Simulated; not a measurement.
**B3LYP/6-31G(d) (spherical functions) run of C6H10 (SMILES C#CC(C)(C)C)**

What is the energy change on altering one bond length of C6H10 at B3LYP/6-31G* (spherical functions)? 

Program for the calculation: unnamed code.

25 further runs of the same task are left out: 2 that didn't finish, 23 set aside as unsound or not needed. Runs told in other sessions of the task aren't counted.

**1. The structure to begin with**

C6H10: 16 atoms, total charge 0, spin state singlet. As SMILES, `C#CC(C)(C)C`. Geometry: relaxed at PBE0-D4/def2-TZVP.

Bond lengths: C1–C2 1.201 Å, C2–C3 1.463 Å, C3–C4 1.532 Å, C3–C5 1.532 Å, C3–C6 1.532 Å, C1–H7 1.064 Å, C4–H8 1.093 Å, C4–H9 1.092 Å, C4–H10 1.092 Å, C5–H11 1.092 Å, C5–H12 1.093 Å, C5–H13 1.092 Å, C6–H14 1.092 Å, C6–H15 1.093 Å, C6–H16 1.092 Å. Some angles: C1–C2–C3 180.0°, C2–C3–C4 109.1°, C2–C3–C5 109.2°, C2–C3–C6 109.2°, C4–C3–C5 109.8°, C4–C3–C6 109.8°, C5–C3–C6 109.8°, C2–C1–H7 180.0°, C3–C4–H8 109.8°, C3–C4–H9 110.9°.

**2. The energy at B3LYP/6-31G(d) (spherical functions)**

File job.yaml:

```yaml
crystal:
  periodic: [false, false, false]
  atoms:
    - {symbol: C, position_ang: [0.396240, 1.604510, -2.037340]}
    - {symbol: C, position_ang: [0.214510, 0.869470, -1.104970]}
    - {symbol: C, position_ang: [-0.006300, -0.025180, 0.031540]}
    - {symbol: C, position_ang: [0.665170, 0.566760, 1.274710]}
    - {symbol: C, position_ang: [0.600540, -1.396310, -0.282170]}
    - {symbol: C, position_ang: [-1.512090, -0.168100, 0.274130]}
    - {symbol: H, position_ang: [0.557260, 2.255720, -2.863270]}
    - {symbol: H, position_ang: [0.506810, -0.093780, 2.131360]}
    - {symbol: H, position_ang: [0.248720, 1.547370, 1.512350]}
    - {symbol: H, position_ang: [1.739640, 0.680710, 1.119720]}
    - {symbol: H, position_ang: [0.137440, -1.833360, -1.168750]}
    - {symbol: H, position_ang: [0.441530, -2.073540, 0.561230]}
    - {symbol: H, position_ang: [1.673960, -1.314840, -0.462780]}
    - {symbol: H, position_ang: [-2.009940, -0.584870, -0.603340]}
    - {symbol: H, position_ang: [-1.689060, -0.834960, 1.122200]}
    - {symbol: H, position_ang: [-1.964410, 0.800390, 0.495360]}
basis:
  gaussian: {orbitals: 6-31G_st_-spherical.json}
hamiltonian: {xc: {name: B3LYP}}
accuracy: high
output: {orbitals: {seedname: orbitals}}
```

The basis set 6-31G* is read from a file made from the Basis Set Exchange's data (not shown).

The run is started by

```bash
dft run job.yaml --threads 1 --pin off --max-ram 3480MiB --events-out events.jsonl --progress --plain --runs-dir runs
```

Standard output:

```text
Warning: RAYON_NUM_THREADS=1 ignored (pool sized by the plan → 1); use --threads N
Functional definition: B3LYP
  name "B3LYP"
  parameter a0 = 0.2
  parameter ax = 0.72
  parameter ac = 0.81
  exchange = (1 - a0 - ax)*slater_x + ax*b88_x + a0*exact_x
  correlation = (1 - ac)*vwn_rpa_c + ac*lyp_c
2637 factors; integrals over basis functions are off by at most 3.3e-9 eV
mean field evaluation 1: about -6373.6816 eV, gradient 6.1e1 eV
mean field evaluation 2: about -6371.8656 eV, gradient 6.6e1 eV
mean field evaluation 4: about -6383.1312 eV, gradient 4.3e0 eV
mean field evaluation 8: about -6383.5156 eV, gradient 1.4e-1 eV
mean field evaluation 16: about -6383.5157 eV, gradient 1.3e-5 eV
mean field -6383.51569310 eV, -234.5898748193 hartree, gradient 5.1e-8 eV, S^2 0.000000; 0 other end points of the search recorded, 0 dependent functions left out
reference -6383.51573325 eV, -234.5898762944 hartree; 23, 23 occupied and 81, 81 virtual orbitals, 2637 factors
Total energy: -6383.51573325 eV, -234.5898762944 hartree
```

Wall time 7.2 s (1 thread of Intel Xeon 6975P-C (Granite Rapids), shared host); peak memory 0.44 GiB.

**3. The distorted shape at the same level**

File input.yaml:

```yaml
crystal:
  periodic: [false, false, false]
  atoms:
    - symbol: C
      position_ang: [0.572892, 2.320247, -2.946570]
    - symbol: C
      position_ang: [0.391162, 1.585207, -2.014200]
    - symbol: C
      position_ang: [-0.006300, -0.025180, 0.031540]
    - symbol: C
      position_ang: [0.665170, 0.566760, 1.274710]
    - symbol: C
      position_ang: [0.600540, -1.396310, -0.282170]
    - symbol: C
      position_ang: [-1.512090, -0.168100, 0.274130]
    - symbol: H
      position_ang: [0.733912, 2.971457, -3.772500]
    - symbol: H
      position_ang: [0.506810, -0.093780, 2.131360]
    - symbol: H
      position_ang: [0.248720, 1.547370, 1.512350]
    - symbol: H
      position_ang: [1.739640, 0.680710, 1.119720]
    - symbol: H
      position_ang: [0.137440, -1.833360, -1.168750]
    - symbol: H
      position_ang: [0.441530, -2.073540, 0.561230]
    - symbol: H
      position_ang: [1.673960, -1.314840, -0.462780]
    - symbol: H
      position_ang: [-2.009940, -0.584870, -0.603340]
    - symbol: H
      position_ang: [-1.689060, -0.834960, 1.122200]
    - symbol: H
      position_ang: [-1.964410, 0.800390, 0.495360]
basis:
  gaussian: {orbitals: 6-31G_st_-spherical.json}
hamiltonian: {xc: {name: B3LYP}}
accuracy: high
output: {orbitals: {seedname: orbitals}}
```

The basis set 6-31G* is read from a file made from the Basis Set Exchange's data (not shown).

The run is started by

```bash
dft run input.yaml --threads 1 --pin off --max-ram 3480MiB --events-out events.jsonl --progress --plain --runs-dir runs
```

Standard output:

```text
Warning: RAYON_NUM_THREADS=1 ignored (pool sized by the plan → 1); use --threads N
[... 7 set-up lines as earlier in the session ...]
2600 factors; integrals over basis functions are off by at most 1.9e-8 eV
mean field evaluation 1: about -6367.4473 eV, gradient 6.6e1 eV
mean field evaluation 2: about -6353.5447 eV, gradient 9.0e1 eV
mean field evaluation 4: about -6378.8409 eV, gradient 9.1e0 eV
mean field evaluation 8: about -6379.3677 eV, gradient 1.1e0 eV
mean field evaluation 16: about -6379.3713 eV, gradient 3.9e-4 eV
mean field -6379.37127724 eV, -234.4375703454 hartree, gradient 2.5e-8 eV, S^2 0.000000; 0 other end points of the search recorded, 0 dependent functions left out
reference -6379.37132004 eV, -234.4375719184 hartree; 23, 23 occupied and 81, 81 virtual orbitals, 2600 factors
Total energy: -6379.37132004 eV, -234.4375719184 hartree
```

It took 6.6 s on 1 thread of Intel Xeon 6975P-C (Granite Rapids), shared host; peak memory 0.43 GiB.

**4. Outcome**

Level: B3LYP/6-31G* (spherical functions).

| quantity | value |
| --- | --- |
| first shape: total energy | -234.58988 Eh |
| first shape: HOMO energy | -7.01 eV |
| first shape: LUMO energy | 1.81 eV |
| first shape: HOMO–LUMO gap | 8.82 eV |
| distorted shape: total energy | -234.43757 Eh |
| distorted shape: HOMO energy | -6.23 eV |
| distorted shape: LUMO energy | -2.89 eV |
| distorted shape: HOMO–LUMO gap | 3.33 eV |
| energy change with the C2–C3 bond stretched from 1.463 to 2.634 Å | 4.144 eV |

What this shows: One bond (distorted shape) is far stretched, which a spin-restricted single reference describes badly; a broken-symmetry solution may lie lower. With the C2–C3 bond stretched from 1.463 to 2.634 Å the energy rises by 4.14 eV (400 kJ/mol). The first shape isn't relaxed at this level, so the change isn't measured from a minimum. A restricted reference can't describe the breaking bond well at this length.
